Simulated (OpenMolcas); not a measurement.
# doublet C3H3N+: UHF/aug-pcseg-1

Wanted: a single-point energy of doublet C3H3N+. 

The results are computed with OpenMolcas 26.06.

9 further runs of the same task are left out: 9 set aside as unsound or not needed.

## (1) The molecule

C3H3N+ has 7 atoms, charge +1, and is taken as a doublet. As SMILES of the parent species, `C=CC#N`. Geometry: relaxed at PBE0-D4/def2-TZVP. That shape belongs to the parent species and isn't relaxed for this state.

Bond lengths: C1–C2 1.329 Å, C2–C3 1.423 Å, C3–N4 1.152 Å, C1–H5 1.083 Å, C1–H6 1.083 Å, C2–H7 1.085 Å. Angles: C1–C2–C3 122.7°, C2–C3–N4 178.9°, C1–C2–H7 121.5°, C3–C2–H7 115.8°, C2–C1–H5 121.6°, C2–C1–H6 120.6°, H5–C1–H6 117.9°.

## (2) The energy at UHF/aug-pcseg-1

job.input reads:

```
&gateway
  baslib=$CurrDir
  coord
  7
  angstrom
  C       -0.540840       0.829550      -0.350560
  C        0.371580       0.105220       0.289410
  C        0.413320      -1.315880       0.218830
  N        0.465120      -2.465750       0.175380
  H       -1.304630       0.366690      -0.963300
  H       -0.540500       1.909410      -0.272510
  H        1.135950       0.570750       0.902750
  basis=aug-pcseg-1
  group=NoSym

&seward

&scf
  uhf
  charge=1
  spin=2
  thresholds=1e-07 0.0001 0.0001 0.001
  prorbitals=1 1
```

The basis set aug-pcseg-1 is read from a file made from the Basis Set Exchange's data (not shown).

The run is started by

```
$ export MOLCAS_MEM=1860
$ pymolcas job.input > job.log
```

What it wrote:

```text
--- Start Module: gateway ---

                                              &GATEWAY

                       available to each process: 1.9 GB of memory, 1 thread

 Basis Set     1 Label: C.AUG-PCSEG-1
 Basis set is read from library:.
 basistype.tbl is not found

 Basis Set     2 Label: N.AUG-PCSEG-1
 Basis set is read from library:.
 basistype.tbl is not found

 Basis Set     3 Label: H.AUG-PCSEG-1
 Basis set is read from library:.
 basistype.tbl is not found

++    Symmetry information:
      ---------------------

                    Character Table for C1

                             E
                    a        1  x, y, xy, Rz, z, xz, Ry, yz, Rx, I
--

++    Basis set information:
      ----------------------

      Basis set label: C.AUG-PCSEG-1.........

      Electronic valence basis set:
      ------------------
      Associated Effective Charge   6.000000 au
      Associated Actual Charge      6.000000 au
      Nuclear Model: Point charge

      Shell  nPrim  nBasis  Cartesian Spherical Contaminant
         s       9       4        X
         p       5       3        X
         d       2       2                 X

      Basis set label: N.AUG-PCSEG-1.........

      Electronic valence basis set:
      ------------------
      Associated Effective Charge   7.000000 au
      Associated Actual Charge      7.000000 au
      Nuclear Model: Point charge

      Shell  nPrim  nBasis  Cartesian Spherical Contaminant
         s       9       4        X
         p       5       3        X
         d       2       2                 X

      Basis set label: H.AUG-PCSEG-1.........

      Electronic valence basis set:
      ------------------
      Associated Effective Charge   1.000000 au
      Associated Actual Charge      1.000000 au
      Nuclear Model: Point charge

      Shell  nPrim  nBasis  Cartesian Spherical Contaminant
         s       5       3        X
         p       2       2        X
--

++    Molecular structure info:
      -------------------------

                    ************************************************
                    **** Cartesian Coordinates / bohr, angstrom ****
                    ************************************************

     Center  Label                x              y              z                     x              y              z
        1      C1              -1.022039       1.567622      -0.662462             -0.540840       0.829550      -0.350560
        2      C2               0.702184       0.198837       0.546906              0.371580       0.105220       0.289410
        3      C3               0.781062      -2.486653       0.413529              0.413320      -1.315880       0.218830
        4      N4               0.878949      -4.659592       0.331420              0.465120      -2.465750       0.175380
        5      H5              -2.465393       0.692944      -1.820373             -1.304630       0.366690      -0.963300
        6      H6              -1.021397       3.608262      -0.514969             -0.540500       1.909410      -0.272510
        7      H7               2.146634       1.078561       1.705950              1.135950       0.570750       0.902750

                    ***************************************
                    *    InterNuclear Distances / bohr    *
                    ***************************************

               1 C1            2 C2            3 C3            4 N4            5 H5            6 H6
    1 C1       0.000000
    2 C2       2.511791        0.000000
    3 C3       4.565750        2.689957        0.000000
    4 N4       6.586331        4.866417        2.176692        0.000000
    5 H5       2.046727        3.985185        5.063558        6.668169        0.000000
    6 H6       2.045963        3.965160        6.423313        8.525556        3.505465        0.000000
    7 H7       3.986108        2.050301        4.030619        6.035127        5.818458        4.622585

               7 H7
    7 H7       0.000000

                    *******************************************
                    *    InterNuclear Distances / angstrom    *
                    *******************************************

               1 C1            2 C2            3 C3            4 N4            5 H5            6 H6
    1 C1       0.000000
    2 C2       1.329182        0.000000
    3 C3       2.416091        1.423464        0.000000
    4 N4       3.485336        2.575197        1.151856        0.000000
    5 H5       1.083081        2.108869        2.679520        3.528643        0.000000
    6 H6       1.082677        2.098272        3.399071        4.511530        1.855012        0.000000
    7 H7       2.109357        1.084973        2.132912        3.193652        3.078996        2.446167

               7 H7
    7 H7       0.000000

                    **************************************
                    *    Valence Bond Angles / degree    *
                    **************************************
                          Atom centers                 Phi
                      2 C2       1 C1       5 H5       121.57
                      2 C2       1 C1       6 H6       120.57
                      5 H5       1 C1       6 H6       117.86
                      1 C1       2 C2       3 C3       122.70
                      1 C1       2 C2       7 H7       121.46
                      3 C3       2 C2       7 H7       115.83
                      2 C2       3 C3       4 N4       178.87

[... 67 lines left out ...]
      Nuclear repulsion energy =   90.52937063
[... 41 lines left out ...]
++ Convergence information
                               UHF SCF        iterations: Energy and convergence statistics
[... 29 lines left out ...]
       Convergence after  23 Iterations
[... 3 lines left out ...]
 *                                             SCF/KS-DFT Program, Final results                                             *
 *                                                       Final Results                                                       *
[... 65 lines left out ...]
          Orbital           21        22        23        24        25        26        27        28        29        30
          Energy           -0.0398   -0.0347   -0.0283   -0.0260   -0.0224   -0.0067    0.0038    0.0058    0.0108    0.0319
          Occ. No.          0.0000    0.0000    0.0000    0.0000    0.0000    0.0000    0.0000    0.0000    0.0000    0.0000

          Orbital           31        32        33        34        35        36        37        38        39        40
          Energy            0.0379    0.0636    0.0710    0.0818    0.0851    0.0887    0.0981    0.1015    0.1079    0.1154
          Occ. No.          0.0000    0.0000    0.0000    0.0000    0.0000    0.0000    0.0000    0.0000    0.0000    0.0000

          Orbital           41        42        43        44        45        46
          Energy            0.1266    0.1300    0.1560    0.1679    0.1793    0.1888
          Occ. No.          0.0000    0.0000    0.0000    0.0000    0.0000    0.0000

--

++    Molecular charges:
      ------------------

      Mulliken charges per centre and basis function type
      ---------------------------------------------------

                            C1                      C2                      C3                      N4                      H5                      H6
                     alpha        beta       alpha        beta       alpha        beta       alpha        beta       alpha        beta       alpha        beta
      1s           1.6183      1.5812      1.8031      1.7483      1.4955      1.6475      2.0032      1.9497      0.2944      0.3053      0.2960      0.3126
      2px          0.5038      0.3259      0.5888      0.4614      0.2633      0.5950      0.7829      0.4049     -0.0022     -0.0026     -0.0070     -0.0065
      2pz          0.5023      0.1971      0.5968      0.3701      0.2517      0.6226      0.7882      0.3017     -0.0101     -0.0076     -0.0089     -0.0056
[... 9 lines of this table left out ...]
      Charge            0.2567                 -0.4588                  0.6725                 -0.6684                  0.4135                  0.3849

                            H7
                     alpha        beta
      1s           0.2767      0.2943
      2px          0.0086      0.0052
      2pz          0.0060      0.0004
[... 6 lines of this table left out ...]
      Total        0.2962      0.3042
      Total              0.6004

      Charge            0.3996

      Total electronic charge=   27.000000

      Total            charge=    1.000000
--

++    Molecular orbitals:
      -------------------

      Title: Natural orbitals

      Molecular orbitals for symmetry species 1: a

          Orbital            1         2         3         4         5         6         7         8         9        10
          Energy          -15.8237  -11.5824  -11.5714  -11.5330   -0.9148   -0.8804   -0.9651   -1.0750   -1.0927   -1.3388
          Occ. No.          2.0000    2.0000    2.0000    2.0000    1.9999    1.9999    1.9998    1.9997    1.9993    1.9993

          Orbital           11        12        13        14        15        16        17        18        19        20
          Energy           -1.3864   -0.7298   -0.7349   -0.5087   -0.0494    0.0177    0.3569    0.5395    0.8071    0.4222
          Occ. No.          1.9988    1.9816    1.9294    1.0000    0.0706    0.0184    0.0012    0.0007    0.0007    0.0003

          Orbital           21        22        23        24        25        26        27        28        29        30
          Energy            0.8049    0.6153    0.6555    2.0308    1.5203    1.4738    1.4714   -0.0237    0.0096   -0.0497
          Occ. No.          0.0002    0.0001    0.0001    0.0000    0.0000    0.0000    0.0000    0.0000    0.0000    0.0000

          Orbital           31        32        33        34        35        36        37        38        39        40
          Energy           -0.0128   -0.0588    0.0137    0.0512   -0.0118    0.0718    0.1242   -0.0163    0.0590    0.1187
          Occ. No.          0.0000    0.0000    0.0000    0.0000    0.0000    0.0000    0.0000    0.0000    0.0000    0.0000

          Orbital           41        42        43        44        45        46        47        48        49        50
          Energy            0.1136    0.0930    0.2800    0.6470    0.5269    0.6501    0.5428    0.3477    0.7260    0.3867
          Occ. No.          0.0000    0.0000    0.0000    0.0000    0.0000    0.0000    0.0000    0.0000    0.0000    0.0000

          Orbital           51        52        53        54        55        56        57        58        59        60
          Energy            0.8258    0.4568    0.8331    0.5545    0.5901    0.3889    0.3194    1.2201    0.5841    0.6839
          Occ. No.          0.0000    0.0000    0.0000    0.0000    0.0000    0.0000    0.0000    0.0000    0.0000    0.0000

          Orbital           61        62        63        64        65        66        67        68        69        70
          Energy            0.1720    0.1688    1.0312    2.0687    0.9841    1.6596    0.8203    0.4806    1.1232    3.3930
          Occ. No.          0.0000    0.0000    0.0000    0.0000    0.0000    0.0000    0.0000    0.0000    0.0000    0.0000

          Orbital           71        72        73        74        75        76        77        78        79        80
          Energy            1.7280    0.3284    0.5110    2.9718    0.6193    1.7848    2.3367    1.3789    3.6541    0.2540
          Occ. No.          0.0000    0.0000    0.0000    0.0000    0.0000    0.0000    0.0000    0.0000    0.0000    0.0000

          Orbital           81        82        83        84        85        86        87        88        89        90
          Energy            2.3625    1.1880    2.8078    0.1547    1.5230    3.0588    1.4304    0.2155    1.9203    1.4697
          Occ. No.          0.0000    0.0000    0.0000    0.0000    0.0000    0.0000    0.0000    0.0000    0.0000    0.0000

          Orbital           91        92        93        94        95        96
          Energy            1.1402    3.0332    2.2975    2.4974    2.6006    2.3020
          Occ. No.          0.0000    0.0000    0.0000    0.0000    0.0000    0.0000

--

++    Molecular properties:
      ---------------------

      Charge (e):
                      =    1.0000
      Dipole Moment (debye):
      Origin of the operator (angstrom)=    0.1646   -0.6833    0.0757
                   X= -1.1772E+00               Y=  6.1266E+00               Z= -4.5207E-01           Total=  6.2551E+00
      Center of Charge (angstrom)
                     X=   -0.08050413               Y=    0.59224706               Z=   -0.01845062
      Quadrupole Moment (debye*angstrom):
      Origin of the operator (angstrom)=    0.1646   -0.6833    0.0757
                  XX= -1.7661E+01              XY= -2.4391E+00              XZ=  2.5779E+00              YY= -1.2613E+01
                  YZ= -1.2256E+00              ZZ= -1.9423E+01
      In traceless form (debye*angstrom)
                  XX= -1.6426E+00              XY= -3.6587E+00              XZ=  3.8669E+00              YY=  5.9290E+00
                  YZ= -1.8384E+00              ZZ= -4.2864E+00
--

--- Stop Module: scf /rc=_RC_ALL_IS_WELL_ ---
--- Module scf spent 16 seconds ---

.##################.
.# Happy landing! #.
.##################.

    Timing: Wall=21.10 User=17.78 System=3.31
```

It took 21 s on 1 thread of Arm Neoverse V2, shared host; peak memory 0.75 GiB.

## (3) What came out

Level: UHF/aug-pcseg-1.

```
                          quantity          value
                      total energy  -169.37910 Eh
HOMO energy (highest over α and β)      -19.42 eV
 LUMO energy (lowest over α and β)       -8.40 eV
                              ⟨S²⟩          0.929
```

In words: ⟨S²⟩ is 0.93 where a pure doublet has 0.75: the reference is spin-contaminated. Mulliken charges run from -0.67 on N4 to +0.67 on C3; in a basis this large or diffuse they mean little.
